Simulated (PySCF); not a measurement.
The PySCF input:
```python
from pyscf import gto, scf, dft

mol = gto.M(
    atom='''
O     0.07243737    1.40320982   -0.19733602
C    -0.00374291    0.03902709    0.51456769
H     0.67877388    1.90342080    0.35574421
C    -1.29548155   -0.57666788   -0.04347091
C     1.16825520   -0.77939168   -0.07495182
H    -1.32161314   -0.69032542   -1.14781489
H     1.15603930   -0.89633139   -1.17974156
H    -2.15685030    0.03773779    0.23654104
H     2.12944108   -0.31822607    0.18678398
H    -1.44057069   -1.57307732    0.39121968
H     1.16109647   -1.78668206    0.35908608
''',
    basis='sto-3g',
    spin=1,
    verbose=4,
)

mf = dft.UKS(mol)
mf.xc = 'm062x'
mf.kernel()
```

**Question.** Estimate the nuclear repulsion energy that M062X/STO-3G (PySCF) returns for this input.

**Answer.** 123.3710 Eh

**Question.** What number of basis functions does M062X/STO-3G give?

**Answer.** 27

**Question.** What is the computed dipole moment (M062X/STO-3G)?

**Answer.** 0.96 D

**Question.** Give the total energy at the level M062X/STO-3G.

**Answer.** -191.1750 Eh

The molecule is the neutral 2-hydroxy-2-propyl radical, held at the geometry of its anion and not relaxed. These values belong to the state on which the SCF converged, which isn't shown to be the lowest.
